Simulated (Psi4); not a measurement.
# C4H6 (1,3-butadiene) at B3LYP/6-31G(d) (spherical functions)

What is the vertical singlet–triplet gap of C4H6 (1,3-butadiene) at B3LYP/6-31G* (spherical functions)? 

Program for the calculation: Psi4 1.11.

1 further run of the same task is left out (set aside as unsound or not needed).

**1. The structure to begin with**

C4H6: 10 atoms, total charge 0, spin state singlet. As SMILES, `C=CC=C`. The shape is that of a PBE0-D4/def2-TZVP optimisation. This is one conformer, not always the lowest.

Bond lengths: C1–C2 1.332 Å, C2–C3 1.449 Å, C3–C4 1.332 Å, C1–H5 1.085 Å, C1–H6 1.083 Å, C2–H7 1.088 Å, C3–H8 1.088 Å, C4–H9 1.085 Å, C4–H10 1.083 Å. Some angles: C1–C2–C3 124.1°, C2–C3–C4 124.1°, C1–C2–H7 119.5°, C3–C2–H7 116.4°, C2–C1–H5 121.2°, C2–C1–H6 121.7°, C2–C3–H8 116.4°, C4–C3–H8 119.5°, C3–C4–H9 121.2°, C3–C4–H10 121.7°.

**2. Energy and gradient at B3LYP/6-31G(d) (spherical functions)**

The input, input.in:

```
memory 1.6 GB

molecule {
  0 1
  C     -1.238700     0.817200    -1.071400
  C     -0.552400     0.453400     0.010700
  C      0.569100    -0.463500    -0.010200
  C      1.255300    -0.827500     1.072000
  H     -0.984700     0.433100    -2.054200
  H     -2.072000     1.506400    -1.011400
  H     -0.830800     0.855200     0.982800
  H      0.847600    -0.865200    -0.982300
  H      1.001000    -0.443600     2.054900
  H      2.088600    -1.516600     1.012000
  symmetry c1
}

set globals {
  reference            rks
  puream               true
  e_convergence        1e-09
  d_convergence        1e-08
  scf_type             pk
  dft_radial_points    99
  dft_spherical_points 590
}

gradient("b3lyp/6-31G*")
```

Command:

```
$ psi4 input.in input.out -n 1
```

input.out:

```text
[...]
  Running in c1 symmetry.
[...]
  Nuclear repulsion =  104.141005028576870
[...]
  Multiplicity = 1
[...]
  Nalpha       = 15
  Nbeta        = 15
[...]
    Number of basis functions: 68
[...]
   @RKS iter   1:  -155.70189165018323   -3.75920e-01   1.02267e-02 DIIS/ADIIS
[...]
   @RKS iter  10:  -155.98857734211984   -1.74225e-11   7.95259e-09 DIIS
[...]
    Orbital Energies [Eh]
    ---------------------
    Doubly Occupied:
       1A    -10.183861     2A    -10.183600     3A    -10.174554
       4A    -10.174542     5A     -0.804424     6A     -0.731375
       7A     -0.602893     8A     -0.551157     9A     -0.464820
      10A     -0.460907    11A     -0.391263    12A     -0.384860
      13A     -0.344574    14A     -0.321868    15A     -0.229579
[...]
  @RKS Final Energy:  -155.98857734211984
   => Energetics <=
    Nuclear Repulsion Energy =            104.1410050285768705
    One-Electron Energy =                -414.3219487405774544
    Two-Electron Energy =                 173.5546036046327742
    DFT Exchange-Correlation Energy =     -19.3622372347520013
    Empirical Dispersion Energy =           0.0000000000000000
    VV10 Nonlocal Energy =                  0.0000000000000000
    Total Energy =                       -155.9885773421198394
[...]
 Multipole Moments:
 ------------------------------------------------------------------------------------
     Multipole            Electronic (a.u.)      Nuclear  (a.u.)        Total (a.u.)
 ------------------------------------------------------------------------------------
 L = 1.  Multiply by 2.5417464519 to convert [e a0] to [Debye]
 Dipole X            :          0.0001893           -0.0002081           -0.0000188
 Dipole Y            :          0.0000575           -0.0000833           -0.0000258
 Dipole Z            :         -0.0001516            0.0001249           -0.0000267
 Magnitude           :                                                    0.0000416
[...]
  -Total Gradient:
     Atom            X                  Y                   Z
    ------   -----------------  -----------------  -----------------
       1        0.004444167563    -0.002503097177     0.006103760518
       2       -0.000763038384    -0.000402890011    -0.005707736433
       3        0.000714060886     0.000434149910     0.005619263299
       4       -0.004337266445     0.002424687265    -0.006078536545
       5        0.000249954644     0.000152814073     0.002031750989
       6        0.001641250775    -0.001203972289     0.000755556666
       7        0.000313837744    -0.000551506613    -0.001624345673
       8       -0.000318891061     0.000550637073     0.001631238005
       9       -0.000272616638    -0.000134303662    -0.001975533545
      10       -0.001671459281     0.001233480613    -0.000755416968
[...]
```

Wall time 16 s (1 thread of Intel Xeon Platinum 8488C (Sapphire Rapids), shared host); peak memory 1.2 GiB.

**3. The triplet, same level**

The input, run.py:

```python
import psi4

psi4.set_memory(1600000000)
psi4.set_num_threads(1)
psi4.set_output_file('psi4.out', False)

geom = psi4.geometry("""
0 3
C
C 1 1.332028
C 2 1.44876 1 124.05423
C 3 1.332112 2 124.05425 1 -179.98806
H 1 1.085332 2 121.22431 3 0.0092
H 1 1.083045 5 117.09299 2 -179.98705
H 2 1.088085 1 119.54407 6 -0.00228
H 3 1.088073 4 119.54292 2 -179.99821
H 4 1.085422 3 121.22025 8 -179.99818
H 4 1.082981 9 117.09665 3 179.99187
units angstrom
symmetry c1
""")

options = {'basis': '6-31G*', 'reference': 'uks', 'puream': True, 'e_convergence': 1e-09, 'd_convergence': 1e-08, 'scf_type': 'pk', 'dft_radial_points': 99, 'dft_spherical_points': 590, 'maxiter': 200}
psi4.set_options(options)

E = psi4.gradient("b3lyp", molecule=geom)
print('gradient / Eh bohr^-1')
print(E.np.round(6))
```

Command:

```
$ python run.py
```

psi4.out:

```text
[...]
  Running in c1 symmetry.
[...]
  Nuclear repulsion =  104.141000231634067
[...]
  Multiplicity = 3
[...]
  Nalpha       = 16
  Nbeta        = 14
[...]
    Number of basis functions: 68
[...]
   @UKS iter   1:  -155.58416329846008   -2.58192e-01   1.00805e-02 ADIIS/DIIS
[...]
   @UKS iter  13:  -155.86605244778835   -4.46221e-12   9.78810e-09 DIIS
[...]
   @S^2 Observed:                2.005253830E+00
[...]
  @UKS Final Energy:  -155.86605244778835
   => Energetics <=
    Nuclear Repulsion Energy =            104.1410002316340666
    One-Electron Energy =                -414.1579230928436459
    Two-Electron Energy =                 173.5430409241115512
    DFT Exchange-Correlation Energy =     -19.3921705106902955
    Empirical Dispersion Energy =           0.0000000000000000
    VV10 Nonlocal Energy =                  0.0000000000000000
    Total Energy =                       -155.8660524477883484
[...]
 Multipole Moments:
 ------------------------------------------------------------------------------------
     Multipole            Electronic (a.u.)      Nuclear  (a.u.)        Total (a.u.)
 ------------------------------------------------------------------------------------
 L = 1.  Multiply by 2.5417464519 to convert [e a0] to [Debye]
 Dipole X            :          0.0001824           -0.0002114           -0.0000290
 Dipole Y            :         -0.0001810            0.0001453           -0.0000357
 Dipole Z            :         -0.0000013            0.0000169            0.0000157
 Magnitude           :                                                    0.0000486
[...]
  -Total Gradient:
     Atom            X                  Y                   Z
    ------   -----------------  -----------------  -----------------
       1        0.000002527855    -0.002723013094     0.113859653054
       2       -0.000003282362     0.055287596695    -0.142568102262
       3       -0.000017820379    -0.055288456916     0.142531468172
       4        0.000014246068     0.002627973089    -0.113831190232
       5       -0.000001797129    -0.000157139217     0.001938982204
       6       -0.000001783484    -0.000088073165     0.002445477395
       7        0.000002726409    -0.000617915250    -0.001984065228
       8        0.000003216133     0.000623502973     0.001988004103
       9        0.000001963436     0.000213353857    -0.001910644554
      10        0.000000002332     0.000122170908    -0.002469582410
[...]
```

On the terminal:

```text
gradient / Eh bohr^-1
[[ 3.00000e-06 -2.72300e-03  1.13860e-01]
 [-3.00000e-06  5.52880e-02 -1.42568e-01]
 [-1.80000e-05 -5.52880e-02  1.42531e-01]
 [ 1.40000e-05  2.62800e-03 -1.13831e-01]
 [-2.00000e-06 -1.57000e-04  1.93900e-03]
 [-2.00000e-06 -8.80000e-05  2.44500e-03]
 [ 3.00000e-06 -6.18000e-04 -1.98400e-03]
 [ 3.00000e-06  6.24000e-04  1.98800e-03]
 [ 2.00000e-06  2.13000e-04 -1.91100e-03]
 [ 0.00000e+00  1.22000e-04 -2.47000e-03]]
```

Run time: 32 s. Hardware: 1 thread of Intel Xeon Platinum 8488C (Sapphire Rapids), shared host; peak memory 1.2 GiB.

**4. Outcome**

Level: B3LYP/6-31G* (spherical functions).

| quantity | value |
| --- | --- |
| singlet: total energy | -155.98858 Eh |
| singlet: dipole moment | 0.00 D |
| singlet: HOMO energy | -6.25 eV |
| singlet: LUMO energy | -0.56 eV |
| singlet: HOMO–LUMO gap | 5.69 eV |
| singlet: largest force on an atom | 0.409 eV/Å |
| triplet: total energy | -155.86605 Eh |
| triplet: dipole moment | 0.00 D |
| triplet: HOMO energy (highest over α and β) | -2.89 eV |
| triplet: ⟨S²⟩ | 2.005 |
| triplet: largest force on an atom | 7.863 eV/Å |
| vertical energy of the triplet above the singlet | 3.334 eV |

At this shape the triplet lies 3.33 eV (322 kJ/mol) above the singlet. The largest force (singlet) is 0.41 eV/Å: the shape isn't a stationary point for this species at this level.
